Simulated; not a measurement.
The input, for the program:

```yaml
crystal:
  periodic: [false, false, false]
  atoms:
    - {symbol: Ti, position_ang: [-0.015433, 0.142580, -1.693411]}
    - {symbol: O, position_ang: [-0.016266, 0.228684, 0.505995]}
    - {symbol: H, position_ang: [0.031698, -0.371264, 1.187416]}
basis:
  gaussian: {orbitals: def2-SVP}
total_charge: 1
magnetization: {spin_polarized: false, initial_magnetization: 4}
correlation: {active_space: {ras: {orbitals: [3, 4, 33], electrons: 10, max_holes: 2, max_particles: 2}, fixed_orbitals: true}}
```

```sh
$ dft run in.yaml --threads 1 --pin off --events-out ev --progress --plain --max-ram 2393MiB
```

Task: Roughly how long does this take on 1 thread of Arm Neoverse V2, shared host, and how much host memory?

Result: 24 s wall and 0.15 GiB.

```
531 factors; integrals over basis functions are off by at most 4.5e-4 eV
mean field evaluation 1: about -25124.1229 eV, gradient 3.5e1 eV
mean field evaluation 2: about -25124.2035 eV, gradient 3.4e1 eV
mean field evaluation 4: about -25127.3807 eV, gradient 2.0e0 eV
mean field evaluation 8: about -25127.4103 eV, gradient 1.5e-1 eV
mean field evaluation 16: about -25127.6521 eV, gradient 1.5e0 eV
mean field evaluation 32: about -25126.1338 eV, gradient 1.2e1 eV
mean field evaluation 64: about -25127.7705 eV, gradient 2.7e-4 eV
mean field evaluation 96: about -25127.8498 eV, gradient 5.8e-1 eV
mean field evaluation 128: about -25127.7705 eV, gradient 1.1e-1 eV
mean field evaluation 160: about -25127.7933 eV, gradient 1.2e0 eV
mean field evaluation 192: about -25127.8366 eV, gradient 1.6e0 eV
mean field evaluation 224: about -25127.8498 eV, gradient 1.9e-3 eV
mean field evaluation 256: about -25127.8484 eV, gradient 1.1e0 eV
mean field evaluation 288: about -25127.8498 eV, gradient 2.7e-3 eV
mean field evaluation 320: about -25127.8499 eV, gradient 6.4e-4 eV
mean field evaluation 352: about -25127.8491 eV, gradient 5.1e-2 eV
mean field evaluation 384: about -25127.8461 eV, gradient 4.4e-1 eV
mean field evaluation 416: about -25127.8499 eV, gradient 4.1e-2 eV
mean field evaluation 448: about -25127.0760 eV, gradient 1.3e0 eV
mean field evaluation 480: about -25127.7639 eV, gradient 5.8e-1 eV
mean field evaluation 512: about -25127.5746 eV, gradient 2.3e-2 eV
mean field evaluation 544: about -25127.4116 eV, gradient 9.7e-2 eV
mean field evaluation 576: about -25127.4113 eV, gradient 5.3e-4 eV
mean field evaluation 608: about -25127.8499 eV, gradient 1.2e-2 eV
mean field evaluation 640: about -25127.8499 eV, gradient 3.2e-3 eV
mean field -25127.84990274 eV, -923.4314516574 hartree, gradient 2.1e-6 eV, S^2 6.000000; 26 other end points of the search recorded, 0 dependent functions left out
reference -25127.84990274 eV, -923.4314516574 hartree; 17, 13 occupied and 33, 37 virtual orbitals, 531 factors
state -25132.57352248 eV, -923.6050414808 hartree
Total energy: -25132.57352248 eV, -923.6050414808 hartree
```

Natural occupations: 1.9831 1.9754 1.9722 0.9963 0.9960 0.9950 0.9943 0.0191 0.0158 0.0108 0.0065 0.0047 0.0043 0.0038 0.0035 0.0035 0.0027 0.0025 0.0024 0.0010 0.0010 0.0008 0.0007 0.0006.
